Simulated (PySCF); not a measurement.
A species of formula C2H2Cl2F2 has this rotational fingerprint, computed with PBE0-D3(BJ)/def2-SVP geometry optimisation, gas phase in PySCF:

```
Rotational constants : A = 2692, B = 1926, C = 1376 MHz
Dipole components    : |μa| = 0.37 D, |μb| = 0.89 D, |μc| = 1.84 D
Inertial defect      : -82.83 u·Å²
κ                    : -0.16
```

Question: Which candidate fits, each taken in the one conformer that was computed?
A. `[F:1][CH:2]([F:3])[CH:4]([Cl:5])[Cl:6]` with F1–C2–C4–Cl5 -66° (1,1-dichloro-2,2-difluoroethane)
B. `[F:1][C:2]([F:3])([Cl:4])[CH2:5][Cl:6]` with F1–C2–C5–Cl6 177°

Answer: A. It is FC(F)C(Cl)Cl, an asymmetric top, point group C1. The candidates at the same level (rigid rotor, commonest isotopes):

```json
{"SMILES": "FC(F)(Cl)CCl", "A (MHz)": "3264", "B (MHz)": "1683", "C (MHz)": "1403", "μa (D)": "0.43", "μb (D)": "0.87", "μc (D)": "1.42", "Δ (u·Å²)": "-94.99", "point group": "C1", "rotor": "asymmetric top"}
{"SMILES": "FC(F)C(Cl)Cl", "A (MHz)": "2692", "B (MHz)": "1926", "C (MHz)": "1376", "μa (D)": "0.37", "μb (D)": "0.89", "μc (D)": "1.84", "Δ (u·Å²)": "-82.83", "point group": "C1", "rotor": "asymmetric top"}
```

`FC(F)(Cl)CCl` has A 21 % too high. No structure here is proved a minimum.

Cost: of two timed runs behind this (PBE0-D3(BJ)/def2-SVP geometry optimisation; inputs of 8 atoms), the shorter took 20 s of wall time and the longer 32 s, on one thread of Arm Neoverse V2 or Intel Xeon Platinum 8259CL. The hosts were shared with other jobs.
